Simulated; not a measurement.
Relaxing ZrCd

Theory: DFT PBE, scalar-relativistic, plane waves, PAW. Cutoff 420 eV, Γ-centred k mesh, Gaussian smearing, no spin polarisation in the final step.

The start puts ZrCd on the wurtzite structure type (P6_3mc, No. 186), with Zr in place of Zn, Cd in place of O, at a guessed volume.

```xyz
4
Lattice="4.0437 0.0000 0.0000 -2.0219 3.5020 0.0000 0.0000 0.0000 6.4759" Properties=species:S:1:pos:R:3 pbc="T T T"
Zr    0.0000    2.3347    0.0000
Zr    2.0219    1.1673    3.2380
Cd    0.0000    2.3347    2.4744
Cd    2.0219    1.1673    5.7124
```

Steps on the 6×6×4 mesh (4 atoms). 10 of 10 steps are shown, and the free energy counts from the last. Trial steps that were taken back and renewals of the plane-wave basis can be among the rows.

```tsv
step	ΔF (meV/atom)	V (Å³/atom)	P (GPa)	largest force component (eV/Å)
1	1124.2	22.93	34.87	0.452
2	610.0	26.25	15.68	0.197
3	392.7	28.92	6.37	0.314
4	257.6	30.62	1.03	0.484
5	144.9	31.03	-1.87	0.616
6	55.0	30.03	-1.37	0.402
7	36.7	29.27	0.13	0.004
8	9.6	29.27	1.78	0.004
9	0.2	30.21	0.27	0.000
10	0.0	30.21	0.26	0.000
```

A final relaxation ran on a 12×12×8 mesh. The relaxed crystal, P6_3/mmc (No. 194):

```cif
data_structure
_symmetry_space_group_name_H-M 'P6_3/mmc'
_symmetry_Int_Tables_number 194
_cell_length_a 4.9370
_cell_length_b 4.9370
_cell_length_c 5.7546
_cell_angle_alpha 90.000
_cell_angle_beta 90.000
_cell_angle_gamma 120.000
_cell_volume 121.47
loop_
_atom_site_label
_atom_site_type_symbol
_atom_site_symmetry_multiplicity
_atom_site_Wyckoff_symbol
_atom_site_fract_x
_atom_site_fract_y
_atom_site_fract_z
_atom_site_occupancy
Zr1 Zr 2 d 0.33333 0.66667 0.75000 1
Cd1 Cd 2 c 0.33333 0.66667 0.25000 1
```

| Item | Value |
| --- | --- |
| Volume per atom | 30.37 Å³ |
| Density | 5.57 g/cm³ |
| Energy over the elements | 0.98 eV/atom |
| Gap on the 12×12×8 mesh | 0 eV (a metal) |

The zero of energy is the elements' standard structures at the same level; no fitted shifts are applied.

The final run used a 12×12×8 mesh on its 4-atom cell and 0.10 eV smearing. The k mesh leaves about 4 meV/atom of noise in metals.

A structure relaxed within its symmetry needn't be a true minimum.

Cost: 3 runs of about 3.2 core-minutes in all, on Arm Neoverse V1 (shared hosts).